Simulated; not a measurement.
What a trial cell of Sc3Bi relaxes into

Level of theory: DFT PBE, scalar-relativistic, plane waves, PAW. Cutoff 420 eV, Γ-centred k mesh, Gaussian smearing, no spin polarisation in the final step.

Sc3Bi was placed on the sites of a reported K3N cell (P6_3/mcm, No. 193), with Bi in place of N, Sc in place of K, at a guessed volume.

```xyz
8
Lattice="6.4081 0.0000 0.0000 -3.2041 5.5496 0.0000 0.0000 0.0000 6.2388" Properties=species:S:1:pos:R:3 pbc="T T T"
Sc    1.6661    0.0000    1.5597
Sc    0.8331    1.4429    4.6791
Sc   -0.8331    1.4429    1.5597
Sc    4.7420    0.0000    4.6791
Sc    2.3710    4.1067    1.5597
Sc   -2.3710    4.1067    4.6791
Bi    0.0000    0.0000    0.0000
Bi    0.0000    0.0000    3.1194
```

Cell and atoms relax at zero pressure; the relaxation can't lower the symmetry of the start. After a coarse first stage the cell is made exact in the group found at 0.06 Å.

Formation energies are uncorrected and refer to the elements' standard structures at the same level.

**Question.** What does it relax into?

**Answer.** It keeps P6_3/mcm (No. 193), but not the shape of the type it started on. Conventional cell: a = 6.044 Å, c = 6.534 Å. Sc has 2 Bi at 3.04 Å, 4 Sc at 3.13 Å and 2 Sc at 3.40 Å; Bi is coordinated by 6 Sc at 3.04 Å, 2 Bi at 3.27 Å and 6 Sc at 3.85 Å.

```cif
data_structure
_symmetry_space_group_name_H-M 'P6_3/mcm'
_symmetry_Int_Tables_number 193
_cell_length_a 6.0443
_cell_length_b 6.0443
_cell_length_c 6.5343
_cell_angle_alpha 90.000
_cell_angle_beta 90.000
_cell_angle_gamma 120.000
_cell_volume 206.74
loop_
_atom_site_label
_atom_site_type_symbol
_atom_site_symmetry_multiplicity
_atom_site_Wyckoff_symbol
_atom_site_fract_x
_atom_site_fract_y
_atom_site_fract_z
_atom_site_occupancy
Sc1 Sc 6 g 0.42365 0.00000 0.25000 1
Bi1 Bi 2 b 0.00000 0.00000 0.00000 1
```

**Question.** What are its volume, energy, density and gap?

**Answer.** The volume per atom is 25.84 Å³ and the density is 5.52 g/cm³. The energy over the elements is -0.02 eV/atom. The gap on the 6×6×6 mesh is 0 eV (a metal).

The final run used a 6×6×6 mesh on its 8-atom cell and 0.10 eV smearing. The k mesh leaves about 4 meV/atom of noise in metals. Spin–orbit coupling is left out. Symmetry constrained the relaxation, so the result can be a saddle point.

Cost: 3 runs of about 2.8 core-minutes in all, on Intel Xeon 6975P-C (Granite Rapids) (shared hosts).